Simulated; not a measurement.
Molecular dynamics of C₂H₈O

Input file:

```yaml
crystal:
  periodic: [false, false, false]
  atoms:
    - { symbol: H, position_ang: [0.158871, 0.2263, -3.168409] }
    - { symbol: H, position_ang: [0.353902, -0.024065, -2.484053] }
    - { symbol: C, position_ang: [-0.769574, 0.548803, 0.742318] }
    - { symbol: C, position_ang: [0.189724, -0.639093, 0.780589] }
    - { symbol: O, position_ang: [1.1428, -0.627705, -0.286697] }
    - { symbol: H, position_ang: [-1.512479, 0.483054, 1.556727] }
    - { symbol: H, position_ang: [-1.306588, 0.585056, -0.219983] }
    - { symbol: H, position_ang: [-0.224926, 1.503145, 0.867401] }
    - { symbol: H, position_ang: [-0.365067, -1.584942, 0.658195] }
    - { symbol: H, position_ang: [0.699364, -0.686961, 1.767486] }
    - { symbol: H, position_ang: [1.633874, 0.216508, -0.213574] }
basis:
  gaussian: { orbitals: "6-31G*" }
hamiltonian:
  xc: pbe
  dispersion: d4
md:
  timestep: 2.0
  n_steps: 100
  ensemble: nve
  temperature: 1000.0
  initial_velocities: maxwell_boltzmann
  seed: 980035
scf:
  lower_state_search: "off"
```

Command:

```bash
$ dft run input.yaml --threads 1 --pin off --max-ram 2048MiB --backend cpu --events-out ev --progress --plain --runs-dir out
```

It starts from a relaxed structure.

Output, in part (step lines, the closing report, with atoms numbered from 0):

```
md step     0: t =     0.00 fs  T =  1000.0 K  F+E_penalty+E_count = -4245.00743267 eV  E_kin = 1.163340 eV  conserved = -4243.84409268 eV  (15 SCF iters)
[... lines left out ...]
Total energy: -4244.66385890 eV, -155.9885196782 hartree
Atom 0 at     3.280294     1.114894    -7.229828 Å, force     0.205212    -0.075860     0.237814 eV/Å
Atom 1 at     3.763233     0.935845    -6.671039 Å, force    -0.205260     0.075812    -0.237659 eV/Å
Atom 2 at    -0.914831     0.393636     1.201634 Å, force     1.904589     0.645582    -1.761718 eV/Å
Atom 3 at     0.436915    -0.434350     1.009856 Å, force    -0.819503     1.226628    -0.490598 eV/Å
Atom 4 at     0.651305    -0.792405    -0.373825 Å, force     0.059648    -0.460906     1.132052 eV/Å
Atom 5 at    -1.044765     0.535798     2.256535 Å, force    -0.709407     0.006696     0.979041 eV/Å
Atom 6 at    -1.731883    -0.081394     0.648388 Å, force    -0.294166    -0.317607     0.401456 eV/Å
Atom 7 at    -0.834131     1.453448     0.736183 Å, force     0.207586    -1.319778     0.561719 eV/Å
Atom 8 at     0.429147    -1.397875     1.516751 Å, force    -0.380741    -0.309444     0.376111 eV/Å
Atom 9 at     1.256277     0.167843     1.510387 Å, force    -0.173767    -0.356264    -0.668378 eV/Å
Atom 10 at     0.905190     0.012922    -0.825615 Å, force     0.205808     0.885140    -0.529839 eV/Å
Dipole moment:     0.037931     0.304785     0.104690 e Å
```

The steps, from the saved trajectory:

| time (fs) | T (K) | potential energy less start (eV) | conserved less start (meV/atom) |
| --- | --- | --- | --- |
| 0.0 | 1000 | 0.000 | 0.00 |
| 6.0 | 633 | 0.469 | 3.85 |
| 12.0 | 567 | 0.553 | 4.45 |
| 18.0 | 261 | 0.907 | 4.31 |
| 24.0 | 440 | 0.711 | 5.41 |
| 30.0 | 566 | 0.579 | 6.69 |
| 36.0 | 727 | 0.370 | 4.72 |
| 42.0 | 722 | 0.355 | 2.80 |
| 48.0 | 583 | 0.535 | 4.51 |
| 54.0 | 521 | 0.621 | 5.80 |
| 60.0 | 431 | 0.714 | 4.72 |
| 66.0 | 543 | 0.571 | 3.61 |
| 72.0 | 557 | 0.571 | 5.10 |
| 78.0 | 694 | 0.405 | 4.48 |
| 84.0 | 619 | 0.468 | 2.16 |
| 90.0 | 558 | 0.578 | 5.85 |
| 96.0 | 382 | 0.809 | 8.16 |
| 102.0 | 373 | 0.790 | 5.51 |
| 108.0 | 572 | 0.523 | 2.32 |
| 114.0 | 631 | 0.475 | 4.18 |
| 120.0 | 794 | 0.268 | 2.59 |
| 126.0 | 639 | 0.431 | 1.04 |
| 132.0 | 484 | 0.670 | 6.37 |
| 138.0 | 364 | 0.831 | 8.28 |
| 144.0 | 323 | 0.856 | 6.20 |
| 150.0 | 513 | 0.609 | 3.93 |
| 156.0 | 661 | 0.435 | 3.69 |
| 162.0 | 734 | 0.342 | 2.92 |
| 168.0 | 758 | 0.309 | 2.53 |
| 174.0 | 456 | 0.708 | 6.82 |
| 180.0 | 394 | 0.771 | 6.05 |
| 186.0 | 421 | 0.737 | 5.77 |
| 192.0 | 605 | 0.510 | 4.57 |
| 198.0 | 694 | 0.412 | 5.11 |

The run went to its last step. The conserved energy wandered by up to 10.0 meV per atom (net 2.0 meV per atom), which is poor conservation. The temperature averaged 0.55 of the 1000 K drawn at the start: a run that starts near a minimum puts about half its kinetic energy into the potential. A step of 2 fs is long for free X–H stretches (periods near 10 fs) and can bias their spread and the temperature. A run of 0.2 ps of so small a system gives no equilibrium averages.

The same pairs are bonded in the first frame and the last. Pairs count as bonded within 1.25 times the sum of covalent radii (0.12 Å more for H–H).

Last frame:

```xyz
11
Properties=species:S:1:pos:R:3
H 3.280 1.115 -7.230
H 3.763 0.936 -6.671
C -0.915 0.394 1.202
C 0.437 -0.434 1.010
O 0.651 -0.792 -0.374
H -1.045 0.536 2.256
H -1.732 -0.081 0.648
H -0.834 1.453 0.736
H 0.429 -1.398 1.517
H 1.256 0.168 1.510
H 0.905 0.013 -0.826
```

Time of the run: 100 s on 1 CPU thread of a shared host.
